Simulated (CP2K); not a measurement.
# PBE0/TZV2P-MOLOPT-PBE0-GTH (core potential) run of BHO2 (SMILES O=BO)

Aim: the vertical ionisation energy of BHO2 at PBE0/TZV2P-MOLOPT-PBE0-GTH (core potential), from 2 runs. 

Program for the calculation: CP2K 2026.2.

1 further run of the same task is left out (set aside as unsound or not needed).

**1. The molecule**

BHO2 has 4 atoms, charge 0, and is taken as a singlet. SMILES: `O=BO`. The coordinates come from a PBE0-D4/def2-TZVP relaxation.

Bond lengths: O1–B2 1.210 Å, B2–O3 1.322 Å, O3–H4 0.960 Å. Angles: O1–B2–O3 177.5°, B2–O3–H4 117.0°.

**2. A single-point energy at PBE0/TZV2P-MOLOPT-PBE0-GTH (core potential)**

The input, calc.inp:

```
&FORCE_EVAL
   METHOD Quickstep
   &DFT
      BASIS_SET_FILE_NAME BASIS_MOLOPT_UZH
      BASIS_SET_FILE_NAME BASIS_ADMM_UZH
      POTENTIAL_FILE_NAME POTENTIAL_UZH
      &QS
         METHOD GPW
         EPS_DEFAULT 1.0E-10
      &END QS
      # plane-wave cutoff in Ry
      &MGRID
         CUTOFF 400
         REL_CUTOFF 50
         NGRIDS 4
      &END MGRID
      # no periodic images
      &POISSON
         PERIODIC NONE
         POISSON_SOLVER MULTIPOLE
      &END POISSON
      # SCF settings
      &SCF
         SCF_GUESS ATOMIC
         EPS_SCF 1.0E-06
         MAX_SCF 80
         ADDED_MOS 5
         &DIAGONALIZATION
            ALGORITHM STANDARD
         &END DIAGONALIZATION
         &MIXING
            METHOD DIRECT_P_MIXING
            ALPHA 0.4
         &END MIXING
      &END SCF
      &XC
         &XC_FUNCTIONAL
            &PBE
               SCALE_X 0.75
               SCALE_C 1.0
            &END PBE
         &END XC_FUNCTIONAL
         # exact exchange
         &HF
            FRACTION 0.25
            &SCREENING
               EPS_SCHWARZ 1.0E-09
            &END SCREENING
            &MEMORY
               MAX_MEMORY 1050
            &END MEMORY
         &END HF
      &END XC
      &AUXILIARY_DENSITY_MATRIX_METHOD
         ADMM_TYPE ADMMS
         EXCH_CORRECTION_FUNC PBEX
      &END AUXILIARY_DENSITY_MATRIX_METHOD
      # extra output
      &PRINT
         &MOMENTS
            PERIODIC F
            REFERENCE COM
            MAX_MOMENT 1
         &END MOMENTS
         &MO ON
            ENERGIES T
            OCCUPATION_NUMBERS T
            NDIGITS 6
            &EACH
               QS_SCF 0
            &END EACH
            ADD_LAST NUMERIC
         &END MO
         &HIRSHFELD OFF
         &END HIRSHFELD
      &END PRINT
   &END DFT
   # structure
   &SUBSYS
      # vacuum box
      &CELL
         ABC 9.7 7.9 8.2
         PERIODIC NONE
      &END CELL
      &COORD
         O     -1.555100     0.523500     0.428500
         B     -0.423900     0.132000     0.248600
         O      0.816700    -0.302000     0.108600
         H      1.162300    -0.353500    -0.785700
      &END COORD
      &TOPOLOGY
         &CENTER_COORDINATES
         &END CENTER_COORDINATES
      &END TOPOLOGY
      &KIND O
         BASIS_SET ORB TZV2P-MOLOPT-PBE0-GTH-q6
         BASIS_SET AUX_FIT admm-tzp-q6
         POTENTIAL GTH-PBE0-q6
      &END KIND
      &KIND B
         BASIS_SET ORB TZV2P-MOLOPT-PBE0-GTH-q3
         BASIS_SET AUX_FIT admm-tzp-q3
         POTENTIAL GTH-PBE0-q3
      &END KIND
      &KIND H
         BASIS_SET ORB TZV2P-MOLOPT-PBE0-GTH-q1
         BASIS_SET AUX_FIT admm-tzp-q1
         POTENTIAL GTH-PBE0-q1
      &END KIND
   &END SUBSYS
&END FORCE_EVAL

&GLOBAL
   PROJECT_NAME calc
   RUN_TYPE ENERGY
   PRINT_LEVEL MEDIUM
&END GLOBAL
```

The run is started by

```sh
OMP_NUM_THREADS=1 cp2k.psmp -i calc.inp > calc.out 2>&1
```

Output:

```text
CP2K| version string:                                       CP2K version 2026.2
 CP2K| Input file name                                                  calc.inp

 GLOBAL| Basis set file name                                    BASIS_MOLOPT_UZH
 GLOBAL| Potential file name                                       POTENTIAL_UZH
 GLOBAL| Coordinate file name                                      __STD_INPUT__
 GLOBAL| Method name                                                        CP2K
 GLOBAL| Project name                                                       calc
 GLOBAL| Run type                                                         ENERGY
 GLOBAL| FFT library                                                       FFTW3
 GLOBAL| Diagonalization library                                       ScaLAPACK
 GLOBAL| Global print level                                               MEDIUM
 GLOBAL| Total number of message passing processes                             1
 GLOBAL| Number of threads for this process                                    1
 GLOBAL| CPU model name                                                  UNKNOWN

 CELL| Volume [angstrom^3]:                                           628.366000
 CELL| Vector a [angstrom]:       9.700     0.000     0.000   |a| =     9.700000
 CELL| Vector b [angstrom]:       0.000     7.900     0.000   |b| =     7.900000
 CELL| Vector c [angstrom]:       0.000     0.000     8.200   |c| =     8.200000
 CELL| Angle (b,c), alpha [degree]:                                    90.000000
 CELL| Angle (a,c), beta  [degree]:                                    90.000000
 CELL| Angle (a,b), gamma [degree]:                                    90.000000
 CELL| Numerically orthorhombic:                                             YES
 CELL| Periodicity                                                          NONE

 GENERATE|  Preliminary Number of Bonds generated:                             0
 GENERATE|  Achieved consistency in connectivity generation.

 PW_GRID| Information for grid number                                          1
 PW_GRID| Cutoff [a.u.]                                                     33.8
 PW_GRID| spherical cutoff:                                                   NO
 PW_GRID|   Bounds   1              0      49                Points:          50
 PW_GRID|   Bounds   2              0      49                Points:          50
 PW_GRID|   Bounds   3              0      49                Points:          50
 PW_GRID| Volume element (a.u.^3)  0.3392E-01     Volume (a.u.^3)      4240.4240
 PW_GRID| Grid span                                                    HALFSPACE

 DFT| Spin restricted Kohn-Sham (RKS) calculation                            RKS
 DFT| Multiplicity                                                             1
 DFT| Number of spin states                                                    1
 DFT| Charge                                                                   0
 DFT| Self-interaction correction (SIC)                                       NO
 DFT| Cutoffs: density                                              1.000000E-10
 DFT|          gradient                                             1.000000E-10
 DFT|          tau                                                  1.000000E-10
 DFT|          cutoff_smoothing_range                               0.000000E+00
 DFT| XC density smoothing                                                  NONE
 DFT| XC derivatives                                                          PW

 FUNCTIONAL| PBE:

 QS| Method:                                                                 GPW
 QS| Density plane wave grid type                        NON-SPHERICAL FULLSPACE
 QS| Number of grid levels:                                                    4
 QS| Density cutoff [a.u.]:                                                200.0
 QS| Multi grid cutoff [a.u.]: 1) grid level                               200.0
 QS|                           2) grid level                                66.7
 QS|                           3) grid level                                22.2
 QS|                           4) grid level                                 7.4
 QS| Grid level progression factor:                                          3.0
 QS| Relative density cutoff [a.u.]:                                        25.0
 QS| Interaction thresholds: eps_pgf_orb:                                1.0E-05
 QS|                         eps_filter_matrix:                          0.0E+00
 QS|                         eps_core_charge:                            1.0E-12
 QS|                         eps_rho_gspace:                             1.0E-10
 QS|                         eps_rho_rspace:                             1.0E-10
 QS|                         eps_gvg_rspace:                             1.0E-05
 QS|                         eps_ppl:                                    1.0E-02
 QS|                         eps_ppnl:                                   1.0E-07

 ADMM| Specific ADMM type specified                                        ADMMS
 ADMM| Density matrix purification method                                   NONE
 ADMM| Orbital projection with charge constrain
 ADMM| Use Merlot (2014) scaling model
 ADMM| eps_filter                                                0.000000000
 ADMM| Exchange functional in correction term                               PBEX

 ATOMIC KIND INFORMATION

  1. Atomic kind: O                                     Number of atoms:       2

     Orbital Basis Set                                  TZV2P-MOLOPT-PBE0-GTH-q6

[... 176 lines left out ...]
  Step     Update method      Time    Convergence         Total energy    Change
[... 1 line left out ...]
  Decoupling Energy:                                               0.0003713865
[... 2 lines left out ...]
  Decoupling Energy:                                               0.0005178486
[... 1 line left out ...]
  Decoupling Energy:                                               0.0005698099
[... 1 line left out ...]
  Decoupling Energy:                                               0.0005792752
[... 1 line left out ...]
  Decoupling Energy:                                               0.0005789690
[... 1 line left out ...]
  Decoupling Energy:                                               0.0005870125
[... 1 line left out ...]
  Decoupling Energy:                                               0.0005986231
[... 1 line left out ...]
  Decoupling Energy:                                               0.0006079295
[... 1 line left out ...]
  Decoupling Energy:                                               0.0006257246
[... 1 line left out ...]
  Decoupling Energy:                                               0.0006255821
[... 1 line left out ...]
  Decoupling Energy:                                               0.0006260086
[... 1 line left out ...]
  Decoupling Energy:                                               0.0006252122
[... 1 line left out ...]
  Decoupling Energy:                                               0.0006250516
[... 1 line left out ...]
  Decoupling Energy:                                               0.0006252517
[... 1 line left out ...]
  Decoupling Energy:                                               0.0006252037
[... 1 line left out ...]
  Decoupling Energy:                                               0.0006251865
[... 2 lines left out ...]
  *** SCF run converged in    16 steps ***

  Electronic density on regular grids:        -16.0000000022       -0.0000000022
  Core density on regular grids:               15.9999999991       -0.0000000009
  Total charge density on r-space grids:       -0.0000000031
  Total charge density g-space grids:          -0.0000000031

  Overlap energy of the core charge distribution:               0.00001019371650
  Self energy of the core charge distribution:                -90.06364508027991
  Core Hamiltonian energy:                                     26.16098938208047
  Hartree energy:                                              36.79680107360882
  Exchange-correlation energy:                                 -6.45585137962973
  Hartree-Fock Exchange energy:                                -1.94160489192460

  Total energy:                                               -35.50330070242845

 MO| EIGENVALUES AND OCCUPATION NUMBERS
 MO|
 MO|  Index      Eigenvalue [a.u.]        Eigenvalue [eV]             Occupation
 MO|      1              -1.133841             -30.853387               2.000000
 MO|      2              -1.015121             -27.622850               2.000000
 MO|      3              -0.643376             -17.507139               2.000000
[... 9 lines of this table left out ...]
 MO|     13               0.146234               3.979238               0.000000
 MO| Sum:                                                              16.000000
 MO| E(Fermi):           -0.343796 a.u.         -9.355168 eV
 MO| Band gap:            0.332995 a.u.          9.061253 eV

 !-----------------------------------------------------------------------------!
                     Mulliken Population Analysis

 #  Atom  Element  Kind  Atomic population                           Net charge
       1     O        1          6.312781                             -0.312781
       2     B        2          2.671058                              0.328942
       3     O        1          6.186800                             -0.186800
       4     H        3          0.829361                              0.170639
 # Total charge                             16.000000                 -0.000000

 !-----------------------------------------------------------------------------!

 ELECTRIC/MAGNETIC MOMENTS
  Reference Point [Bohr]              8.87969681      7.50280573      8.53773898
  Charges
    Electronic=    -16.00000000    Core=    16.00000000    Total=    -0.00000000
  Dipoles are based on the traditional operator.
  Dipole moment [Debye]
    X=  0.3179118E+01 Y= -0.9862892E+00 Z= -0.2018070E+01  Total=      3.8925778

 ENERGY| Total FORCE_EVAL ( QS ) energy [hartree]            -35.503300702428454

 MEMORY| Estimated peak process memory [MiB]                                 639

 -------------------------------------------------------------------------------
 ----                             MULTIGRID INFO                            ----
 -------------------------------------------------------------------------------
 count for grid        1:          31581          cutoff [a.u.]          200.00
 count for grid        2:          15906          cutoff [a.u.]           66.67
 count for grid        3:          10557          cutoff [a.u.]           22.22
 count for grid        4:           2999          cutoff [a.u.]            7.41
 total gridlevel count  :          61043

 -------------------------------------------------------------------------------
 -                                                                             -
 -                                T I M I N G                                  -
 -                                                                             -
 -------------------------------------------------------------------------------
 SUBROUTINE                       CALLS  ASD         SELF TIME        TOTAL TIME
                                MAXIMUM       AVERAGE  MAXIMUM  AVERAGE  MAXIMUM
 CP2K                                 1  1.0    0.045    0.045   24.425   24.425
 qs_energies                          1  2.0    0.000    0.000   23.865   23.865
 scf_env_do_scf                       1  3.0    0.000    0.000   23.634   23.634
 scf_env_do_scf_inner_loop           16  4.0    0.001    0.001   23.634   23.634
 qs_ks_update_qs_env                 16  5.0    0.000    0.000   21.996   21.996
 rebuild_ks_matrix                   16  6.0    0.000    0.000   21.995   21.995
 qs_ks_build_kohn_sham_matrix        16  7.0    0.002    0.002   21.995   21.995
 qs_vxc_create                       32  8.0    0.001    0.001   16.017   16.017
 xc_vxc_pw_create                    32  9.0    0.176    0.176   16.017   16.017
 fft_wrap_pw1pw2                    534 10.8    0.009    0.009   11.713   11.713
 fft_wrap_pw1pw2_200                339 12.2    0.083    0.083   11.226   11.226
 xc_rho_set_and_dset_create          32 10.0    0.119    0.119   10.574   10.574
 xc_functional_eval                  32 11.0    0.000    0.000    7.677    7.677
 pbe_lda_eval                        32 12.0    7.676    7.676    7.676    7.676
 fft3d_s                            535 12.8    7.043    7.043    7.052    7.052
 -------------------------------------------------------------------------------

 -------------------------------------------------------------------------------
```

Wall time 25 s (1 thread of Arm Neoverse V1, shared host); peak memory 0.62 GiB.

[end of part 1 of 2]
